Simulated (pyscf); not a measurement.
H₃C–TeH (SMILES C[TeH]) + CH₄ (SMILES C) → H₃C–Te–CH₃ (SMILES C[Te]C) + H₂ (SMILES [H][H]), a four-centre exchange (singlet surface; H–Te, C–H broken, C–Te, H–H formed). Optimised with ωB97X-D3(BJ)/def2-SVP in PySCF. Energies in kcal/mol from the separated reactants.

Small-basis levels: PySCF, no dispersion term, spherical d functions. GFN2-xTB: tblite. Cost: rough CPU time at the saddle relative to B3LYP/6-31G*+LANL2DZ, from one job on a shared machine.

| level | barrier | reaction energy | cost |
|---|---|---|---|
| HF/6-31G*+LANL2DZ | 138.2 | +17.7 | 0.08 |
| SVWN5/6-31G*+LANL2DZ | 88.1 | +12.0 | 0.7 |
| PBE/6-31G*+LANL2DZ | ___ | +12.4 | 1 |
| B3LYP/LANL2DZ | 110.9 | +15.4 | 0.8 |
| B3LYP/6-31G*+LANL2DZ | ___ | +14.4 | 1 |
| M06-2X/6-31G*+LANL2DZ | 106.5 | +10.8 | 2 |
| B3LYP/6-311+G**+LANL2DZ | 107.6 | +18.1 | 2 |
| B3LYP/def2-SVP | 102.8 | +18.7 | 2 |
| GFN2-xTB | 87.2 | +24.6 | – |
| ωB97M-D3(BJ)/def2-TZVP | ___ | +15.6 | – |

### Question
Complete the blanks.

### Answer

- PBE/6-31G*+LANL2DZ, barrier: 99.4
- B3LYP/6-31G*+LANL2DZ, barrier: 111.2
- ωB97M-D3(BJ)/def2-TZVP, barrier: 101.4

Against the last row the barrier runs from -14.2 (GFN2-xTB) to +36.8 kcal/mol (HF/6-31G*+LANL2DZ). ωB97M-D3(BJ)/def2-TZVP has limits of its own. At the saddle there is also a short H–Te contact that neither side keeps. From the product side, CH₃• + H₃C–Te• + H₂ lies, by one bond made or cut, 25.4 kcal/mol under this saddle at ωB97M-D3(BJ)/def2-TZVP. The same reactants have a lower exit, to CH₃• + TeH• + CH₄ (no saddle counted: cutting one bond costs +60.1 kcal/mol at ωB97M-D3(BJ)/def2-TZVP, against +101.4 kcal/mol here). This is the saddle that the search found; another between the same sides may lie lower. In the def2 sets elements past Kr carry core potentials, without spin-orbit coupling.
